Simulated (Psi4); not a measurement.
# C2Cl4 (tetrachloroethylene): TPSS/def2-SVP

What is the vertical singlet–triplet gap of C2Cl4 (tetrachloroethylene) at TPSS/def2-SVP? 

The results are computed with Psi4 1.11.

9 further runs of the same task are left out: 9 that didn't finish. Runs told in other sessions of the task aren't counted.

## (1) Starting point

C2Cl4: 6 atoms, total charge 0, spin state singlet. SMILES: `ClC(Cl)=C(Cl)Cl`. The shape is that of a PBE0-D4/def2-TZVP optimisation.

Bond lengths: Cl1–C2 1.703 Å, C2–Cl3 1.703 Å, C2–C4 1.339 Å, C4–Cl5 1.703 Å, C4–Cl6 1.703 Å. Angles: Cl1–C2–Cl3 115.6°, Cl1–C2–C4 122.2°, Cl3–C2–C4 122.2°, C2–C4–Cl5 122.2°, C2–C4–Cl6 122.2°, Cl5–C4–Cl6 115.6°.

## (2) Energy and gradient at TPSS/def2-SVP

c2cl4.xyz reads:

```xyz
6
C2Cl4
Cl    -0.708730    -2.015220     0.027250
C     -0.587310    -0.316610     0.054960
Cl    -2.058230     0.523580     0.231720
C      0.587310     0.316610    -0.054970
Cl     2.058230    -0.523580    -0.231720
Cl     0.708730     2.015210    -0.027250
```

c2cl4_ase.py reads:

```python
import numpy as np
from ase.calculators.psi4 import Psi4
from ase.io import read

mol = read('c2cl4.xyz')
calc = Psi4(atoms=mol, method='tpss', basis='def2-SVP', memory='2200MB', num_threads=1, charge=0, multiplicity=1, label='c2cl4')
calc.psi4.set_options({'puream': True, 'e_convergence': 1e-09, 'd_convergence': 1e-08, 'scf_type': 'pk', 'dft_radial_points': 99, 'dft_spherical_points': 590})
mol.calc = calc

forces = mol.get_forces()
print(f'energy: {mol.get_potential_energy():.6f} eV')
print('forces / eV A^-1')
print(np.round(forces, 5))
```

Command:

```
$ python c2cl4_ase.py
```

c2cl4.dat, cut to the lines that bear on the results:

```text
[...]
  Running in c1 symmetry.
[...]
  Nuclear repulsion =  496.558398619318496
[...]
  Multiplicity = 1
[...]
  Nalpha       = 40
  Nbeta        = 40
[...]
    Number of basis functions: 100
[...]
   @RKS iter   1: -1916.26027211775727    4.96691e-01   5.74249e-03 DIIS/ADIIS
[...]
   @RKS iter  10: -1916.42987570349374   -1.20281e-10   5.36035e-09 DIIS
[...]
    Orbital Energies [Eh]
    ---------------------
    Doubly Occupied:
       1A   -101.002134     2A   -101.002121     3A   -101.002094
       4A   -101.002039     5A    -10.119936     6A    -10.119364
       7A     -9.277060     8A     -9.277050     9A     -9.277028
      10A     -9.277001    11A     -7.064972    12A     -7.064964
      13A     -7.064960    14A     -7.064941    15A     -7.052857
      16A     -7.052855    17A     -7.052848    18A     -7.052846
      19A     -7.052360    20A     -7.052346    21A     -7.052331
      22A     -7.052321    23A     -0.901406    24A     -0.850514
      25A     -0.809205    26A     -0.784698    27A     -0.672452
      28A     -0.522809    29A     -0.474648    30A     -0.474412
      31A     -0.416006    32A     -0.408971    33A     -0.349750
      34A     -0.327329    35A     -0.316307    36A     -0.313380
[...]
  @RKS Final Energy: -1916.42987570349374
   => Energetics <=
    Nuclear Repulsion Energy =            496.5583986193184955
    One-Electron Energy =               -3632.0700868970398005
    Two-Electron Energy =                1343.0310321214358282
    DFT Exchange-Correlation Energy =    -123.9492195472084717
    Empirical Dispersion Energy =           0.0000000000000000
    VV10 Nonlocal Energy =                  0.0000000000000000
    Total Energy =                      -1916.4298757034937353
[...]
 Multipole Moments:
 ------------------------------------------------------------------------------------
     Multipole            Electronic (a.u.)      Nuclear  (a.u.)        Total (a.u.)
 ------------------------------------------------------------------------------------
 L = 1.  Multiply by 2.5417464519 to convert [e a0] to [Debye]
 Dipole X            :          0.0000038            0.0000000            0.0000038
 Dipole Y            :          0.0000118            0.0000013            0.0000132
 Dipole Z            :          0.0000037           -0.0000027            0.0000010
 Magnitude           :                                                    0.0000137
[...]
  -Total Gradient:
     Atom            X                  Y                   Z
    ------   -----------------  -----------------  -----------------
       1        0.000423679895     0.015570556116     0.000327752638
       2        0.010155324956     0.005477462571    -0.000951231402
       3        0.013102778465    -0.008280552336    -0.001593282206
       4       -0.010154205361    -0.005473137661     0.000950759955
       5       -0.013103537586     0.008281368180     0.001593609023
       6       -0.000424040226    -0.015575696795    -0.000327607099
[...]
```

The script printed:

```text
energy: -52148.713136 eV
forces / eV A^-1
[[-0.02179 -0.80067 -0.01685]
 [-0.52221 -0.28166  0.04891]
 [-0.67377  0.4258   0.08193]
 [ 0.52215  0.28144 -0.04889]
 [ 0.67381 -0.42585 -0.08195]
 [ 0.02181  0.80093  0.01685]]
```

Wall time 47 s (1 thread of Intel Xeon Platinum 8175M at 2.50GHz (Skylake/Cascade Lake), shared host); peak memory 0.98 GiB.

## (3) The triplet

calc.inp reads:

```
memory 2200 MB

molecule {
  0 3
  Cl    -0.708730    -2.015220     0.027250
  C     -0.587310    -0.316610     0.054960
  Cl    -2.058230     0.523580     0.231720
  C      0.587310     0.316610    -0.054970
  Cl     2.058230    -0.523580    -0.231720
  Cl     0.708730     2.015210    -0.027250
  symmetry c1
  no_reorient
  no_com
}

set {
  reference            uks
  puream               true
  e_convergence        1e-09
  d_convergence        1e-08
  scf_type             pk
  dft_radial_points    99
  dft_spherical_points 590
  maxiter              100
}

result, w = gradient("tpss/def2-SVP", return_wfn=True)
oeprop(w, "MAYER_INDICES", "WIBERG_LOWDIN_INDICES", "QUADRUPOLE")
print_variables()
```

Command:

```
$ psi4 calc.inp calc.out -n 1
```

calc.out, cut to the lines that bear on the results:

```text
[...]
  Running in c1 symmetry.
[...]
  Nuclear repulsion =  496.558398619318496
[...]
  Multiplicity = 3
[...]
  Nalpha       = 41
  Nbeta        = 39
[...]
    Number of basis functions: 100
[...]
   @UKS iter   1: -1916.01363228511104    7.43331e-01   7.32656e-03 DIIS/ADIIS
[...]
   @UKS iter  13: -1916.29888826059687    2.27374e-12   3.18319e-09 DIIS
[...]
   @S^2 Observed:                2.007642028E+00
[...]
    Orbital Energies [Eh]
    ---------------------
    Alpha Occupied:
       1A   -101.005500     2A   -101.005488     3A   -101.005460
       4A   -101.005406     5A    -10.103254     6A    -10.102713
       7A     -9.279394     8A     -9.279384     9A     -9.279362
      10A     -9.279335    11A     -7.066467    12A     -7.066460
      13A     -7.066455    14A     -7.066436    15A     -7.056949
      16A     -7.056947    17A     -7.056941    18A     -7.056938
      19A     -7.054572    20A     -7.054558    21A     -7.054542
      22A     -7.054532    23A     -0.905061    24A     -0.849867
      25A     -0.809640    26A     -0.785361    27A     -0.682937
      28A     -0.526045    29A     -0.476518    30A     -0.473189
      31A     -0.436316    32A     -0.407775    33A     -0.359561
      34A     -0.329131    35A     -0.319896    36A     -0.317284
[...]
  @UKS Final Energy: -1916.29888826059687
   => Energetics <=
    Nuclear Repulsion Energy =            496.5583986193184955
    One-Electron Energy =               -3631.9682653738382214
    Two-Electron Energy =                1343.0989054505407694
    DFT Exchange-Correlation Energy =    -123.9879269566182387
    Empirical Dispersion Energy =           0.0000000000000000
    VV10 Nonlocal Energy =                  0.0000000000000000
    Total Energy =                      -1916.2988882605968683
  UHF NO Occupations:
  HONO-2 :   39  A 1.9986204
  HONO-1 :   40  A 1.0000000
[...]
  -Total Gradient:
     Atom            X                  Y                   Z
    ------   -----------------  -----------------  -----------------
       1       -0.002530173057     0.009711679190     0.000501329768
       2        0.156117837479     0.084163279917    -0.014608755218
       3        0.006623432847    -0.007506868755    -0.000885524289
       4       -0.156116678161    -0.084159217009     0.014609575043
       5       -0.006624279888     0.007507815578     0.000885224836
       6        0.002529860924    -0.009716688817    -0.000501849016
[...]
```

It took 82 s on 1 thread of Intel Xeon Platinum 8175M at 2.50GHz (Skylake/Cascade Lake), shared host; peak memory 0.97 GiB.

## (4) Results

At TPSS/def2-SVP:

| quantity | value |
| --- | --- |
| singlet: total energy | -1916.42988 Eh |
| singlet: dipole moment | 0.00 D |
| singlet: HOMO energy | -6.04 eV |
| singlet: LUMO energy | -1.56 eV |
| singlet: HOMO–LUMO gap | 4.48 eV |
| singlet: largest force on an atom | 0.801 eV/Å |
| triplet: total energy | -1916.29889 Eh |
| triplet: dipole moment | 0.00 D |
| triplet: HOMO energy (highest over α and β) | -2.46 eV |
| triplet: ⟨S²⟩ | 2.008 |
| triplet: largest force on an atom | 9.151 eV/Å |
| vertical energy of the triplet above the singlet | 3.564 eV |

At this shape the triplet lies 3.56 eV (82 kcal/mol) above the singlet. The largest force (singlet) is 0.80 eV/Å: the shape isn't a stationary point for this species at this level.
